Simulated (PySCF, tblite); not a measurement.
# C2H2O: deprotonation, part 3 of 3

tblite 0.8.0 and PySCF 2.14.0. Atoms count from 0. The steps go on from the part before.

## 21. Deprotonation: CCSD(T)/ma-def2-TZVP

This step combines the energies above: geometries from PBE0-D3(BJ)/ma-def2-SVP, zero-point and thermal terms from PBE0-D3(BJ)/ma-def2-SVP.

What the job is given:

```
{"job": {"kind": "ac", "geom": {"xc": "PBE0", "basis": "ma-def2-SVP", "d3": "d3bj", "grid": 1}, "hess": 1, "level": {"xc": "CCSD(T)", "basis": "ma-def2-TZVP"}}, "charge": 0, "multiplicity": 1}
C      1.083307     0.045086    -0.270299
C     -0.113702    -0.035917    -0.114744
O     -1.405919    -0.138936    -0.013666
H      2.145106     0.117168    -0.402444
H     -1.690450     0.018355     0.895886
```

Output (the driver's rows laid out field by field):

```text
deprotonation site by site, CCSD(T)/ma-def2-TZVP // PBE0-D3(BJ)/ma-def2-SVP

row 1
  formula                 C2HO
  charge                  -1
  multiplicity            1
  smiles                  C#C[O-]
  kept                    yes
  pieces                  1
  point_group             Cs
  atom                    2
  element                 O
  electronic              1415.39
  enthalpy                1386.72
  free_energy             1356.27
  share_gas               1.0

row 2
  formula                 C2HO
  charge                  -1
  multiplicity            1
  smiles                  [C-]#CO
  kept                    yes
  pieces                  1
  point_group             Cs
  atom                    0
  element                 C
  electronic              1619.88
  enthalpy                1594.24
  free_energy             1562.09
  share_gas               8.748e-37
```

It took 98 s on 1 thread of Intel Xeon Platinum 8259CL at 2.50GHz, shared host; peak memory 1.1 GiB.

Energy needed to remove a proton (kJ/mol, gas phase, 298 K for the thermal columns):

| site | product | electronic | enthalpy | free energy |
| --- | --- | --- | --- | --- |
| O2 | C#C[O-] | 1415.4 | 1386.7 | 1356.3 |
| C0 | [C-]#CO | 1619.9 | 1594.2 | 1562.1 |

## 22. Single point (C2H2O): wavefunction

Geometry: PBE0-D3(BJ)/ma-def2-SVP.

What the job is given:

```
{"job": {"kind": "sp", "xc": "MP2", "basis": "ma-def2-TZVP", "grid": 2}, "charge": 0, "multiplicity": 1}
C      1.083307     0.045086    -0.270299
C     -0.113702    -0.035917    -0.114744
O     -1.405919    -0.138936    -0.013666
H      2.145106     0.117168    -0.402444
H     -1.690450     0.018355     0.895886
```

Method: wavefunction single point, frozen core, gas phase.

What it wrote:

```text
final grid: 44368 points
cycle   1  E = -151.6856479917  dE =  5.730e-01  |g| = 4.257e-01  |ddm| = 2.037e+00
cycle   2  E = -151.7241563121  dE = -3.851e-02  |g| = 1.805e-01  |ddm| = 5.711e-01
cycle   3  E = -151.7305115665  dE = -6.355e-03  |g| = 5.904e-02  |ddm| = 2.112e-01
cycle   4  E = -151.7314790346  dE = -9.675e-04  |g| = 1.644e-02  |ddm| = 6.460e-02
cycle   5  E = -151.7315546324  dE = -7.560e-05  |g| = 5.565e-03  |ddm| = 2.063e-02
cycle   6  E = -151.7315653455  dE = -1.071e-05  |g| = 2.077e-03  |ddm| = 8.676e-03
cycle   7  E = -151.7315689733  dE = -3.628e-06  |g| = 8.146e-04  |ddm| = 5.116e-03
cycle   8  E = -151.7315701044  dE = -1.131e-06  |g| = 3.234e-04  |ddm| = 2.274e-03
cycle   9  E = -151.7315702930  dE = -1.886e-07  |g| = 9.103e-05  |ddm| = 1.072e-03
cycle  10  E = -151.7315703036  dE = -1.058e-08  |g| = 1.561e-05  |ddm| = 2.728e-04
cycle  11  E = -151.7315703037  dE = -1.788e-10  |g| = 3.859e-06  |ddm| = 4.754e-05
converged SCF energy = -151.7315703037
E(HF, exact integrals) = -151.7316264015
E(MP2) = -152.2673784222
```

It took 2.9 s on 1 thread of Intel Xeon Platinum 8259CL at 2.50GHz, shared host; peak memory 0.56 GiB.

## 23. Single point (C₂HO−, C#C[O-]): wavefunction

Geometry: PBE0-D3(BJ)/ma-def2-SVP.

What the job is given:

```
{"job": {"kind": "sp", "xc": "MP2", "basis": "ma-def2-TZVP", "grid": 2}, "charge": -1, "multiplicity": 1}
C      1.095701    -0.167608    -0.040942
C     -0.138421     0.005920    -0.220904
O     -1.351403     0.097176    -0.319925
H      2.122316     0.064039    -0.264154
```

Method: wavefunction single point, frozen core, gas phase.

What it wrote:

```text
final grid: 39000 points
cycle   1  E = -151.1039963600  dE =  4.188e-01  |g| = 5.796e-01  |ddm| = 1.761e+00
cycle   2  E = -151.1504076462  dE = -4.641e-02  |g| = 4.223e-01  |ddm| = 8.140e-01
cycle   3  E = -151.1805224525  dE = -3.011e-02  |g| = 6.306e-02  |ddm| = 2.710e-01
cycle   4  E = -151.1816090208  dE = -1.087e-03  |g| = 2.380e-02  |ddm| = 1.226e-01
cycle   5  E = -151.1817924254  dE = -1.834e-04  |g| = 6.382e-03  |ddm| = 4.738e-02
cycle   6  E = -151.1818106741  dE = -1.825e-05  |g| = 2.193e-03  |ddm| = 2.772e-02
cycle   7  E = -151.1818145451  dE = -3.871e-06  |g| = 9.131e-04  |ddm| = 1.825e-02
cycle   8  E = -151.1818159021  dE = -1.357e-06  |g| = 3.648e-04  |ddm| = 1.201e-02
cycle   9  E = -151.1818161345  dE = -2.324e-07  |g| = 1.338e-04  |ddm| = 3.601e-03
cycle  10  E = -151.1818161669  dE = -3.235e-08  |g| = 4.634e-05  |ddm| = 1.736e-03
cycle  11  E = -151.1818161709  dE = -4.007e-09  |g| = 1.015e-05  |ddm| = 7.658e-04
converged SCF energy = -151.1818161709
E(HF, exact integrals) = -151.1818915881
E(MP2) = -151.7347482655
```

Run time: 2.3 s. Hardware: 1 thread of Intel Xeon Platinum 8259CL at 2.50GHz, shared host.

## 24. Single point (C₂HO−, [C-]#CO): wavefunction

Geometry: PBE0-D3(BJ)/ma-def2-SVP.

What the job is given:

```
{"job": {"kind": "sp", "xc": "MP2", "basis": "ma-def2-TZVP", "grid": 2}, "charge": -1, "multiplicity": 1}
C      1.038507     0.491405    -0.320534
C     -0.127992     0.073516    -0.152852
O     -1.394800    -0.386115    -0.001761
H     -1.622027    -0.280532     0.926959
```

Level: wavefunction single point, frozen core, gas phase.

What it wrote:

```text
final grid: 39000 points
cycle   1  E = -151.0256445952  dE =  3.456e-01  |g| = 4.959e-01  |ddm| = 1.717e+00
cycle   2  E = -151.0821355842  dE = -5.649e-02  |g| = 2.969e-01  |ddm| = 8.396e-01
cycle   3  E = -151.1030925855  dE = -2.096e-02  |g| = 7.003e-02  |ddm| = 3.398e-01
cycle   4  E = -151.1052147673  dE = -2.122e-03  |g| = 3.469e-02  |ddm| = 1.512e-01
cycle   5  E = -151.1056983380  dE = -4.836e-04  |g| = 9.122e-03  |ddm| = 8.536e-02
cycle   6  E = -151.1057555812  dE = -5.724e-05  |g| = 3.577e-03  |ddm| = 3.692e-02
cycle   7  E = -151.1057625659  dE = -6.985e-06  |g| = 1.117e-03  |ddm| = 1.240e-02
cycle   8  E = -151.1057636402  dE = -1.074e-06  |g| = 3.985e-04  |ddm| = 3.556e-03
cycle   9  E = -151.1057638444  dE = -2.043e-07  |g| = 1.899e-04  |ddm| = 1.188e-03
cycle  10  E = -151.1057639109  dE = -6.653e-08  |g| = 6.765e-05  |ddm| = 9.430e-04
cycle  11  E = -151.1057639191  dE = -8.174e-09  |g| = 1.963e-05  |ddm| = 2.795e-04
converged SCF energy = -151.1057639191
E(HF, exact integrals) = -151.1058464272
E(MP2) = -151.6517542104
```

Run time: 2.4 s. Hardware: 1 thread of Intel Xeon Platinum 8259CL at 2.50GHz, shared host.

## 25. Deprotonation: MP2/ma-def2-TZVP

This step combines the energies above: geometries from PBE0-D3(BJ)/ma-def2-SVP, zero-point and thermal terms from PBE0-D3(BJ)/ma-def2-SVP.

What the job is given:

```
{"job": {"kind": "ac", "geom": {"xc": "PBE0", "basis": "ma-def2-SVP", "d3": "d3bj", "grid": 1}, "hess": 1, "level": {"xc": "MP2", "basis": "ma-def2-TZVP"}}, "charge": 0, "multiplicity": 1}
C      1.083307     0.045086    -0.270299
C     -0.113702    -0.035917    -0.114744
O     -1.405919    -0.138936    -0.013666
H      2.145106     0.117168    -0.402444
H     -1.690450     0.018355     0.895886
```

Output (the driver's rows laid out field by field):

```text
deprotonation site by site, MP2/ma-def2-TZVP // PBE0-D3(BJ)/ma-def2-SVP

row 1
  formula                 C2HO
  charge                  -1
  multiplicity            1
  smiles                  C#C[O-]
  kept                    yes
  pieces                  1
  point_group             Cs
  atom                    2
  element                 O
  electronic              1398.42
  enthalpy                1369.76
  free_energy             1339.3
  share_gas               1.0

row 2
  formula                 C2HO
  charge                  -1
  multiplicity            1
  smiles                  [C-]#CO
  kept                    yes
  pieces                  1
  point_group             Cs
  atom                    0
  element                 C
  electronic              1616.32
  enthalpy                1590.68
  free_energy             1558.53
  share_gas               3.913e-39
```

Run time: 7.7 s. Hardware: 1 thread of Intel Xeon Platinum 8259CL at 2.50GHz, shared host.

Energy needed to remove a proton (kJ/mol, gas phase, 298 K for the thermal columns):

| site | product | electronic | enthalpy | free energy |
| --- | --- | --- | --- | --- |
| O2 | C#C[O-] | 1398.4 | 1369.8 | 1339.3 |
| C0 | [C-]#CO | 1616.3 | 1590.7 | 1558.5 |

## 26. Single point (C2H2O): HF/ma-def2-TZVP

Geometry: PBE0-D3(BJ)/ma-def2-SVP.

What the job is given:

```
{"job": {"kind": "sp", "xc": "HF", "basis": "ma-def2-TZVP", "grid": 2}, "charge": 0, "multiplicity": 1}
C      1.083307     0.045086    -0.270299
C     -0.113702    -0.035917    -0.114744
O     -1.405919    -0.138936    -0.013666
H      2.145106     0.117168    -0.402444
H     -1.690450     0.018355     0.895886
```

What it wrote:

```text
final grid: 44368 points
cycle   1  E = -151.6856479917  dE =  5.730e-01  |g| = 4.257e-01  |ddm| = 2.037e+00
cycle   2  E = -151.7241563121  dE = -3.851e-02  |g| = 1.805e-01  |ddm| = 5.711e-01
cycle   3  E = -151.7305115665  dE = -6.355e-03  |g| = 5.904e-02  |ddm| = 2.112e-01
cycle   4  E = -151.7314790346  dE = -9.675e-04  |g| = 1.644e-02  |ddm| = 6.460e-02
cycle   5  E = -151.7315546324  dE = -7.560e-05  |g| = 5.565e-03  |ddm| = 2.063e-02
cycle   6  E = -151.7315653455  dE = -1.071e-05  |g| = 2.077e-03  |ddm| = 8.676e-03
cycle   7  E = -151.7315689733  dE = -3.628e-06  |g| = 8.146e-04  |ddm| = 5.116e-03
cycle   8  E = -151.7315701044  dE = -1.131e-06  |g| = 3.234e-04  |ddm| = 2.274e-03
cycle   9  E = -151.7315702930  dE = -1.886e-07  |g| = 9.103e-05  |ddm| = 1.072e-03
cycle  10  E = -151.7315703036  dE = -1.058e-08  |g| = 1.561e-05  |ddm| = 2.728e-04
cycle  11  E = -151.7315703037  dE = -1.788e-10  |g| = 3.859e-06  |ddm| = 4.754e-05
converged SCF energy = -151.7315703037
```

Run time: 0.57 s. Hardware: 1 thread of Intel Xeon Platinum 8259CL at 2.50GHz, shared host.

## 27. Single point (C2HO−, C#C[O-]): HF/ma-def2-TZVP

Geometry: PBE0-D3(BJ)/ma-def2-SVP.

What the job is given:

```
{"job": {"kind": "sp", "xc": "HF", "basis": "ma-def2-TZVP", "grid": 2}, "charge": -1, "multiplicity": 1}
C      1.095701    -0.167608    -0.040942
C     -0.138421     0.005920    -0.220904
O     -1.351403     0.097176    -0.319925
H      2.122316     0.064039    -0.264154
```

What it wrote:

```text
final grid: 39000 points
cycle   1  E = -151.1039963600  dE =  4.188e-01  |g| = 5.796e-01  |ddm| = 1.761e+00
cycle   2  E = -151.1504076462  dE = -4.641e-02  |g| = 4.223e-01  |ddm| = 8.140e-01
cycle   3  E = -151.1805224525  dE = -3.011e-02  |g| = 6.306e-02  |ddm| = 2.710e-01
cycle   4  E = -151.1816090208  dE = -1.087e-03  |g| = 2.380e-02  |ddm| = 1.226e-01
cycle   5  E = -151.1817924254  dE = -1.834e-04  |g| = 6.382e-03  |ddm| = 4.738e-02
cycle   6  E = -151.1818106741  dE = -1.825e-05  |g| = 2.193e-03  |ddm| = 2.772e-02
cycle   7  E = -151.1818145451  dE = -3.871e-06  |g| = 9.131e-04  |ddm| = 1.825e-02
cycle   8  E = -151.1818159021  dE = -1.357e-06  |g| = 3.648e-04  |ddm| = 1.201e-02
cycle   9  E = -151.1818161345  dE = -2.324e-07  |g| = 1.338e-04  |ddm| = 3.601e-03
cycle  10  E = -151.1818161669  dE = -3.235e-08  |g| = 4.634e-05  |ddm| = 1.736e-03
cycle  11  E = -151.1818161709  dE = -4.007e-09  |g| = 1.015e-05  |ddm| = 7.658e-04
converged SCF energy = -151.1818161709
```

It took 0.49 s on 1 thread of Intel Xeon Platinum 8259CL at 2.50GHz, shared host.

## 28. Single point (C2HO−, [C-]#CO): HF/ma-def2-TZVP

Geometry: PBE0-D3(BJ)/ma-def2-SVP.

What the job is given:

```
{"job": {"kind": "sp", "xc": "HF", "basis": "ma-def2-TZVP", "grid": 2}, "charge": -1, "multiplicity": 1}
C      1.038507     0.491405    -0.320534
C     -0.127992     0.073516    -0.152852
O     -1.394800    -0.386115    -0.001761
H     -1.622027    -0.280532     0.926959
```

What it wrote:

```text
final grid: 39000 points
cycle   1  E = -151.0256445952  dE =  3.456e-01  |g| = 4.959e-01  |ddm| = 1.717e+00
cycle   2  E = -151.0821355842  dE = -5.649e-02  |g| = 2.969e-01  |ddm| = 8.396e-01
cycle   3  E = -151.1030925855  dE = -2.096e-02  |g| = 7.003e-02  |ddm| = 3.398e-01
cycle   4  E = -151.1052147673  dE = -2.122e-03  |g| = 3.469e-02  |ddm| = 1.512e-01
cycle   5  E = -151.1056983380  dE = -4.836e-04  |g| = 9.122e-03  |ddm| = 8.536e-02
cycle   6  E = -151.1057555812  dE = -5.724e-05  |g| = 3.577e-03  |ddm| = 3.692e-02
cycle   7  E = -151.1057625659  dE = -6.985e-06  |g| = 1.117e-03  |ddm| = 1.240e-02
cycle   8  E = -151.1057636402  dE = -1.074e-06  |g| = 3.985e-04  |ddm| = 3.556e-03
cycle   9  E = -151.1057638444  dE = -2.043e-07  |g| = 1.899e-04  |ddm| = 1.188e-03
cycle  10  E = -151.1057639109  dE = -6.653e-08  |g| = 6.765e-05  |ddm| = 9.430e-04
cycle  11  E = -151.1057639191  dE = -8.174e-09  |g| = 1.963e-05  |ddm| = 2.795e-04
converged SCF energy = -151.1057639191
```

Wall time 0.49 s (1 thread of Intel Xeon Platinum 8259CL at 2.50GHz, shared host).

## 29. Deprotonation: HF/ma-def2-TZVP

This step combines the energies above: geometries from PBE0-D3(BJ)/ma-def2-SVP, zero-point and thermal terms from PBE0-D3(BJ)/ma-def2-SVP.

What the job is given:

```
{"job": {"kind": "ac", "geom": {"xc": "PBE0", "basis": "ma-def2-SVP", "d3": "d3bj", "grid": 1}, "hess": 1, "level": {"xc": "HF", "basis": "ma-def2-TZVP"}}, "charge": 0, "multiplicity": 1}
C      1.083307     0.045086    -0.270299
C     -0.113702    -0.035917    -0.114744
O     -1.405919    -0.138936    -0.013666
H      2.145106     0.117168    -0.402444
H     -1.690450     0.018355     0.895886
```

Output (the driver's rows laid out field by field):

```text
deprotonation site by site, HF/ma-def2-TZVP // PBE0-D3(BJ)/ma-def2-SVP

row 1
  formula                 C2HO
  charge                  -1
  multiplicity            1
  smiles                  C#C[O-]
  kept                    yes
  pieces                  1
  point_group             Cs
  atom                    2
  element                 O
  electronic              1443.38
  enthalpy                1414.72
  free_energy             1384.26
  share_gas               1.0

row 2
  formula                 C2HO
  charge                  -1
  multiplicity            1
  smiles                  [C-]#CO
  kept                    yes
  pieces                  1
  point_group             Cs
  atom                    0
  element                 C
  electronic              1643.05
  enthalpy                1617.42
  free_energy             1585.26
  share_gas               6.114e-36
```

Run time: 1.7 s. Hardware: 1 thread of Intel Xeon Platinum 8259CL at 2.50GHz, shared host.

Energy needed to remove a proton (kJ/mol, gas phase, 298 K for the thermal columns):

| site | product | electronic | enthalpy | free energy |
| --- | --- | --- | --- | --- |
| O2 | C#C[O-] | 1443.4 | 1414.7 | 1384.3 |
| C0 | [C-]#CO | 1643.0 | 1617.4 | 1585.3 |

## 30. Results

What follows sums up all 3 parts.

| quantity | value |
| --- | --- |
| strongest single infrared mode (GFN2-xTB) | 2352 cm⁻¹, 201 km/mol |
| zero-point energy (GFN2-xTB) | 19.1 kcal/mol |
| point group | Cs |
| rotational constants (main isotopes) | 678.82, 9.74, 9.60 GHz |
| ΔH of deprotonation, O2 (M06-2X/ma-def2-TZVP) | 1382.8 kJ/mol |
| ΔH of deprotonation, C0 (M06-2X/ma-def2-TZVP) | 1593.0 kJ/mol |
| ΔH of deprotonation, O2 (CCSD(T)/ma-def2-TZVP) | 1386.7 kJ/mol |
| ΔH of deprotonation, C0 (CCSD(T)/ma-def2-TZVP) | 1594.2 kJ/mol |
| ΔH of deprotonation, O2 (MP2/ma-def2-TZVP) | 1369.8 kJ/mol |
| ΔH of deprotonation, C0 (MP2/ma-def2-TZVP) | 1590.7 kJ/mol |
| ΔH of deprotonation, O2 (HF/ma-def2-TZVP) | 1414.7 kJ/mol |
| ΔH of deprotonation, C0 (HF/ma-def2-TZVP) | 1617.4 kJ/mol |

In words: No mode is imaginary among the 9: a minimum at this level. The strongest single mode, at 2352 cm⁻¹, moves mainly C1. Unscaled tight-binding wavenumbers are off by several per cent, some by more. Its intensities can rank the bands wrongly. Relaxing lowered the energy by 0.028 eV in 3 steps; the close pair that moved most is C0–H3, from 1.045 to 1.072 Å (PBE0/ma-def2-SVP). At M06-2X/ma-def2-TZVP the ΔH of deprotonation runs from 1382.8 kJ/mol (O2) to 1593.0 kJ/mol (C0). At CCSD(T)/ma-def2-TZVP the ΔH of deprotonation runs from 1386.7 kJ/mol (O2) to 1594.2 kJ/mol (C0). At MP2/ma-def2-TZVP the ΔH of deprotonation runs from 1369.8 kJ/mol (O2) to 1590.7 kJ/mol (C0). At HF/ma-def2-TZVP the ΔH of deprotonation runs from 1414.7 kJ/mol (O2) to 1617.4 kJ/mol (C0).
